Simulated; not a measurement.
Input (B3LYP-D3(BJ)/def2-TZVP):

Input:
```yaml
crystal:
  periodic: [false, false, false]
  atoms:
    - {symbol: C, position_ang: [0.04916121, 0.73664608, -0.26701070]}
    - {symbol: O, position_ang: [0.19671185, 0.00421919, 0.96667960]}
    - {symbol: C, position_ang: [0.05645727, -0.72449058, -0.26993696]}
    - {symbol: H, position_ang: [0.95043661, 1.27333972, -0.54623695]}
    - {symbol: H, position_ang: [-0.87496304, 1.28827861, -0.39560608]}
    - {symbol: H, position_ang: [-0.86183415, -1.28515595, -0.40107058]}
    - {symbol: H, position_ang: [0.96322360, -1.25095369, -0.55113550]}
    - {symbol: H, position_ang: [-0.60112304, -0.00067535, 1.53820766]}
basis:
  gaussian:
    orbitals: def2-TZVP
hamiltonian:
  xc: b3lyp
  dispersion: d3bj
total_charge: 1
relax: {f_tol: 0.002, max_steps: 150}
```

Output:

```
Functional definition: B3LYP
integrals: 0.03 GiB planned
731 factors; their error is unknown
mean field: 0.36 GiB planned
mean field evaluation 1: about -4183.6441 eV, gradient 7.6e1 eV
mean field evaluation 2: about -4174.5552 eV, gradient 1.0e2 eV
mean field evaluation 4: about -4194.6243 eV, gradient 6.4e0 eV
mean field evaluation 8: about -4194.6782 eV, gradient 5.1e-2 eV
mean field -4194.67824280 eV, -154.1515821679 hartree, gradient 2.6e-5 eV, S^2 0.000000; 0 other end points of the search recorded, 0 dependent functions left out
the calculation of the forces begins
reference -4194.67844203 eV, -154.1515894896 hartree; 12, 12 occupied and 111, 111 virtual orbitals, 731 factors
relax step   1: F+E_penalty+E_count = -4194.84491021 eV  Δ(F+E_penalty+E_count) = +0.000e0 eV  max|allowed force component| = 2.759e0 eV/Å  Δτ_max = 0.0000 Å  (26 SCF iters, accepted)
these checks for a lower state are left out or cut short: starts, cluster_reference, orbital_swaps, neighbouring_geometries, increment
integrals: 0.03 GiB planned
731 factors; their error is unknown
mean field: 0.36 GiB planned
mean field evaluation 16: about -4194.7663 eV, gradient 3.3e0 eV
mean field -4194.77454689 eV, -154.1551212778 hartree, gradient 1.7e-5 eV, S^2 0.000000; 0 other end points of the search recorded, 0 dependent functions left out
the calculation of the forces begins
reference -4194.77474554 eV, -154.1551285780 hartree; 12, 12 occupied and 111, 111 virtual orbitals, 731 factors
relax step   2: F+E_penalty+E_count = -4194.94108864 eV  Δ(F+E_penalty+E_count) = -9.618e-2 eV  max|allowed force component| = 1.825e0 eV/Å  Δτ_max = 0.0304 Å  (31 SCF iters, accepted)
these checks for a lower state are left out or cut short: starts, cluster_reference, orbital_swaps, neighbouring_geometries, increment
integrals: 0.03 GiB planned
731 factors; their error is unknown
mean field: 0.36 GiB planned
mean field -4194.82983164 eV, -154.1571529549 hartree, gradient 1.9e-5 eV, S^2 0.000000; 0 other end points of the search recorded, 0 dependent functions left out
the calculation of the forces begins
reference -4194.83002979 eV, -154.1571602368 hartree; 12, 12 occupied and 111, 111 virtual orbitals, 731 factors
relax step   3: F+E_penalty+E_count = -4194.99614376 eV  Δ(F+E_penalty+E_count) = -5.506e-2 eV  max|allowed force component| = 2.231e-1 eV/Å  Δτ_max = 0.0482 Å  (30 SCF iters, accepted)
these checks for a lower state are left out or cut short: starts, cluster_reference, orbital_swaps, neighbouring_geometries, increment
integrals: 0.03 GiB planned
731 factors; their error is unknown
mean field: 0.36 GiB planned
mean field evaluation 32: about -4194.8334 eV, gradient 5.6e-1 eV
mean field -4194.83382533 eV, -154.1572997203 hartree, gradient 1.9e-5 eV, S^2 0.000000; 0 other end points of the search recorded, 0 dependent functions left out
the calculation of the forces begins
reference -4194.83402302 eV, -154.1573069852 hartree; 12, 12 occupied and 111, 111 virtual orbitals, 731 factors
relax step   4: F+E_penalty+E_count = -4195.00029317 eV  Δ(F+E_penalty+E_count) = -4.149e-3 eV  max|allowed force component| = 1.217e-1 eV/Å  Δτ_max = 0.0181 Å  (31 SCF iters, accepted)
these checks for a lower state are left out or cut short: starts, cluster_reference, orbital_swaps, neighbouring_geometries, increment
integrals: 0.03 GiB planned
731 factors; their error is unknown
mean field: 0.36 GiB planned
mean field -4194.83528722 eV, -154.1573534439 hartree, gradient 1.9e-5 eV, S^2 0.000000; 0 other end points of the search recorded, 0 dependent functions left out
the calculation of the forces begins
reference -4194.83548458 eV, -154.1573606967 hartree; 12, 12 occupied and 111, 111 virtual orbitals, 731 factors
relax step   5: F+E_penalty+E_count = -4195.00185279 eV  Δ(F+E_penalty+E_count) = -1.560e-3 eV  max|allowed force component| = 4.107e-2 eV/Å  Δτ_max = 0.0206 Å  (32 SCF iters, accepted)
these checks for a lower state are left out or cut short: starts, cluster_reference, orbital_swaps, neighbouring_geometries, increment
integrals: 0.03 GiB planned
731 factors; their error is unknown
mean field: 0.36 GiB planned
mean field -4194.83538963 eV, -154.1573572075 hartree, gradient 1.9e-5 eV, S^2 0.000000; 0 other end points of the search recorded, 0 dependent functions left out
the calculation of the forces begins
reference -4194.83558703 eV, -154.1573644618 hartree; 12, 12 occupied and 111, 111 virtual orbitals, 731 factors
relax step   6: F+E_penalty+E_count = -4195.00194901 eV  Δ(F+E_penalty+E_count) = -9.623e-5 eV  max|allowed force component| = 1.148e-2 eV/Å  Δτ_max = 0.0024 Å  (33 SCF iters, accepted)
these checks for a lower state are left out or cut short: starts, cluster_reference, orbital_swaps, neighbouring_geometries, increment
integrals: 0.03 GiB planned
731 factors; their error is unknown
mean field: 0.36 GiB planned
mean field -4194.83540084 eV, -154.1573576194 hartree, gradient 1.9e-5 eV, S^2 0.000000; 0 other end points of the search recorded, 0 dependent functions left out
the calculation of the forces begins
reference -4194.83559825 eV, -154.1573648740 hartree; 12, 12 occupied and 111, 111 virtual orbitals, 731 factors
relax step   7: F+E_penalty+E_count = -4195.00196011 eV  Δ(F+E_penalty+E_count) = -1.109e-5 eV  max|allowed force component| = 1.007e-3 eV/Å  Δτ_max = 0.0014 Å  (32 SCF iters, accepted)
integrals: 0.03 GiB planned
731 factors; their error is unknown
mean field: 0.36 GiB planned
mean field evaluation 64: about -4194.8354 eV, gradient 1.9e-5 eV
mean field -4194.83540084 eV, -154.1573576194 hartree, gradient 1.9e-5 eV, S^2 0.000000; 1 other end points of the search recorded, 0 dependent functions left out
the calculation of the forces begins
reference -4194.83559825 eV, -154.1573648740 hartree; 12, 12 occupied and 111, 111 virtual orbitals, 731 factors
Total energy: -4195.00215751 eV, -154.1634858141 hartree
Atom 0 at     0.049330     0.734274    -0.317505 Å, force     0.000419     0.000532    -0.000226 eV/Å
Atom 1 at     0.215077     0.004318     1.012187 Å, force    -0.000052    -0.000006     0.000947 eV/Å
Atom 2 at     0.056716    -0.721971    -0.320409 Å, force     0.000368    -0.000514    -0.000244 eV/Å
Atom 3 at     0.956287     1.283143    -0.530460 Å, force    -0.000676    -0.000335    -0.000615 eV/Å
Atom 4 at    -0.887783     1.271197    -0.386499 Å, force     0.000796     0.000475     0.000555 eV/Å
Atom 5 at    -0.874904    -1.268091    -0.391568 Å, force     0.000809    -0.000471     0.000573 eV/Å
Atom 6 at     0.969188    -1.260759    -0.535534 Å, force    -0.000657     0.000329    -0.000613 eV/Å
Atom 7 at    -0.605841    -0.000904     1.543678 Å, force    -0.001007    -0.000010    -0.000377 eV/Å
Dipole moment:    -0.322549    -0.001528    -0.053819 e Å
```
